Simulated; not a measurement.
Two structures of CH₃NO₂, singlet, reached by relaxing down either side of one saddle point (PBE0-D4/def2-TZVP). Energies are electronic, without zero-point energy. Computed with an electronic-structure code (basis: def2-TZVPP and def2-QZVPP); correlated methods freeze the cores. Extrapolation: Hartree–Fock as exp(−7.88 √X), correlation as X^−2.97. First:

| atom | x (Å) | y (Å) | z (Å) |
| --- | --- | --- | --- |
| H1 | 1.3497 | -1.2123 | -0.2508 |
| O2 | 0.7510 | -0.9408 | 0.4555 |
| C3 | -0.0147 | 0.0382 | -0.0537 |
| O4 | -0.8874 | 0.4887 | 0.8551 |
| N5 | 0.1117 | 0.4428 | -1.2365 |
| H6 | -0.7626 | -0.0001 | 1.6766 |
| H7 | -0.5477 | 1.1835 | -1.4461 |

Second:

H1  (1.027, -0.347, -1.481)
O2  (0.693, -1.089, 0.915)
C3  (0.094, -0.232, 0.314)
O4  (-0.902, 0.502, 0.858)
N5  (0.310, 0.129, -0.968)
H6  (-0.991, 0.185, 1.764)
H7  (-0.231, 0.852, -1.402)
(Å)

(1) Which bonds change from the first to the second?

(2) Give the saddle point's structure and its height above each. (Judge from chemistry; the value comes from the calculation.)

No T1 diagnostic of these runs exceeds 0.016. The end structure is not quite a true minimum (one mode of 64i cm⁻¹).

Results:

(1) CH₃NO₂ ([NH][C]([OH])[OH]) → CH₃NO₂ ([NH2][C]([O])[OH]); bonds formed: H1–N5; bonds broken: H1–O2.

(2) The calculation gives: 142.8 kJ/mol above the first and 218.9 kJ/mol above the second (CCSD(T) at an estimated basis limit (MP2 extrapolated from triple and quadruple zeta, plus CCSD(T) − MP2 in triple zeta)).
```json
{"atom": "H1", "x (Å)": "1.0586", "y (Å)": "-0.7154", "z (Å)": "-0.7242"}
{"atom": "O2", "x (Å)": "0.7772", "y (Å)": "-0.9890", "z (Å)": "0.5067"}
{"atom": "C3", "x (Å)": "-0.0192", "y (Å)": "-0.0484", "z (Å)": "0.1507"}
{"atom": "O4", "x (Å)": "-0.9225", "y (Å)": "0.4801", "z (Å)": "0.9520"}
{"atom": "N5", "x (Å)": "0.2256", "y (Å)": "0.2632", "z (Å)": "-1.0849"}
{"atom": "H6", "x (Å)": "-0.8574", "y (Å)": "0.0350", "z (Å)": "1.8055"}
{"atom": "H7", "x (Å)": "-0.2622", "y (Å)": "0.9746", "z (Å)": "-1.6058"}
```

Labels in which every atom is bracketed show which atoms are joined, not bond orders.

For scale, one of the runs: CCSD(T)/def2-TZVPP, 166 basis functions, launched by `dft run in.yaml --threads 2 --pin off --events-out ev --progress --plain --max-ram 4352MiB`. Time: 36 s of wall clock on 2 CPU threads of an Arm Neoverse V1; the host was shared. Peak host memory: 1.5 GiB.
